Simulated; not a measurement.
**Molecular dynamics of Al2H4**

input.yaml

```yaml
crystal:
  periodic: [false, false, false]
  atoms:
    - { symbol: Al, position_ang: [-0.559699, -0.842021, -0.653719] }
    - { symbol: Al, position_ang: [0.58553, 1.199469, 0.056877] }
    - { symbol: H, position_ang: [-2.107053, -0.998381, -0.255642] }
    - { symbol: H, position_ang: [0.359, -2.13176, -0.92108] }
    - { symbol: H, position_ang: [0.439296, 0.129406, 1.353257] }
    - { symbol: H, position_ang: [1.325026, 2.579386, 0.374006] }
basis:
  gaussian: { orbitals: def2-SVP }
hamiltonian:
  xc: pbe
  dispersion: d4
md:
  timestep: 0.5
  n_steps: 200
  ensemble: nve
  temperature: 300.0
  initial_velocities: maxwell_boltzmann
  seed: 11407
```

Launched with:

```bash
$ dft run input.yaml --threads 1 --pin off --max-ram 2048MiB --backend cpu --events-out ev --progress --plain --runs-dir out
```

It starts at the highest image of a converged band. Of that band: The profile has 2 maxima (images 2, 5) with wells between them (image 3): this band takes more than one step, which may be the mechanism or a detour left from its start path. A vibrational analysis at the climbing image gives one clearly imaginary mode, 358i cm⁻¹: a first-order saddle point.

Output, in part (step lines, the closing report, with atoms numbered from 0):

```
md step     0: t =     0.00 fs  T =   300.0 K  F+E_penalty+E_count = -13245.17483751 eV  E_kin = 0.155112 eV  conserved = -13245.01972551 eV  (22 SCF iters)
md step     1: t =     0.50 fs  T =   298.1 K  F+E_penalty+E_count = -13245.17387236 eV  E_kin = 0.154153 eV  conserved = -13245.01971937 eV  (25 SCF iters)
md step     2: t =     1.00 fs  T =   293.1 K  F+E_penalty+E_count = -13245.17124101 eV  E_kin = 0.151535 eV  conserved = -13245.01970631 eV  (25 SCF iters)
md step     3: t =     1.50 fs  T =   285.2 K  F+E_penalty+E_count = -13245.16714301 eV  E_kin = 0.147455 eV  conserved = -13245.01968787 eV  (25 SCF iters)
md step     4: t =     2.00 fs  T =   275.0 K  F+E_penalty+E_count = -13245.16186460 eV  E_kin = 0.142199 eV  conserved = -13245.01966599 eV  (25 SCF iters)
md step     5: t =     2.50 fs  T =   263.2 K  F+E_penalty+E_count = -13245.15574793 eV  E_kin = 0.136105 eV  conserved = -13245.01964285 eV  (26 SCF iters)
md step     6: t =     3.00 fs  T =   250.5 K  F+E_penalty+E_count = -13245.14915665 eV  E_kin = 0.129536 eV  conserved = -13245.01962062 eV  (25 SCF iters)
md step     7: t =     3.50 fs  T =   237.6 K  F+E_penalty+E_count = -13245.14244144 eV  E_kin = 0.122840 eV  conserved = -13245.01960122 eV  (25 SCF iters)
[... lines left out ...]
Total energy: -13245.24124864 eV, -486.7536379407 hartree
Atom 0 at    -0.593962    -0.952074    -0.577879 Å, force     0.149366     0.601311     0.172665 eV/Å
Atom 1 at     0.630634     1.351263    -0.009247 Å, force    -0.143517    -0.763086     0.142243 eV/Å
Atom 2 at    -2.169289    -0.770870    -0.856335 Å, force     0.184021    -0.130084     0.076289 eV/Å
Atom 3 at     0.476876    -1.965193    -1.193110 Å, force    -0.074655    -0.031025    -0.087733 eV/Å
Atom 4 at    -0.002311    -0.404684     0.943441 Å, force    -0.124129     0.108587    -0.276286 eV/Å
Atom 5 at     1.420796     1.602102     1.396459 Å, force     0.008915     0.214297    -0.027179 eV/Å
Dipole moment:     0.044921     0.218045     0.025209 e Å
```

The steps, from the saved trajectory:

| time (fs) | T (K) | potential energy less start (eV) | conserved less start (meV/atom) |
| --- | --- | --- | --- |
| 0.0 | 300 | 0.000 | 0.00 |
| 3.0 | 251 | 0.026 | 0.02 |
| 6.0 | 185 | 0.060 | 0.02 |
| 9.0 | 146 | 0.080 | 0.02 |
| 12.0 | 95 | 0.106 | 0.02 |
| 15.0 | 66 | 0.121 | 0.03 |
| 18.0 | 89 | 0.109 | 0.02 |
| 21.0 | 119 | 0.094 | 0.02 |
| 24.0 | 144 | 0.081 | 0.02 |
| 27.0 | 147 | 0.079 | 0.01 |
| 30.0 | 132 | 0.087 | 0.02 |
| 33.0 | 148 | 0.079 | 0.02 |
| 36.0 | 173 | 0.066 | 0.02 |
| 39.0 | 195 | 0.055 | 0.03 |
| 42.0 | 270 | 0.016 | 0.02 |
| 45.0 | 333 | -0.017 | 0.00 |
| 48.0 | 321 | -0.011 | 0.02 |
| 51.0 | 287 | 0.007 | 0.02 |
| 54.0 | 245 | 0.028 | 0.01 |
| 57.0 | 200 | 0.052 | 0.03 |
| 60.0 | 245 | 0.028 | 0.03 |
| 63.0 | 356 | -0.029 | 0.01 |
| 66.0 | 419 | -0.061 | 0.01 |
| 69.0 | 440 | -0.072 | 0.01 |
| 72.0 | 451 | -0.078 | 0.02 |
| 75.0 | 468 | -0.087 | 0.02 |
| 78.0 | 511 | -0.109 | 0.00 |
| 81.0 | 481 | -0.093 | -0.01 |
| 84.0 | 372 | -0.037 | 0.04 |
| 87.0 | 408 | -0.056 | 0.01 |
| 90.0 | 459 | -0.082 | -0.01 |
| 93.0 | 384 | -0.044 | 0.02 |
| 96.0 | 352 | -0.027 | 0.03 |
| 99.0 | 416 | -0.060 | 0.00 |

All steps were run. The conserved energy stayed within 0.042 meV per atom of its start (net change -0.012 meV per atom), so the integration is sound. A run of 0.1 ps of so small a system gives no equilibrium averages. The orbitals stay closed-shell, which can raise the energy where a bond breaks towards radicals; this wasn't checked here.

The step under study would form Al1–H5 and break Al2–H5. These pairs go: Al1–H5 2.44 → 1.72 Å, Al2–H5 1.69 → 2.10 Å. In the last frame they stand as after the step (other bonds may differ from the relaxed reactants and products). These pairs come and go: their bonding changes 4 times, last at 78 of 100 fs, so the outcome isn't settled. It ends as one piece, Al2H4. Pairs count as bonded within 1.25 times the sum of covalent radii (0.12 Å more for H–H).

Last frame:

```xyz
6
Properties=species:S:1:pos:R:3
Al -0.594 -0.952 -0.578
Al 0.631 1.351 -0.009
H -2.169 -0.771 -0.856
H 0.477 -1.965 -1.193
H -0.002 -0.405 0.943
H 1.421 1.602 1.397
```

Time of the run: 5.7 min on 1 thread of Arm Neoverse N1, on a shared host, peak memory 0.095 GiB.
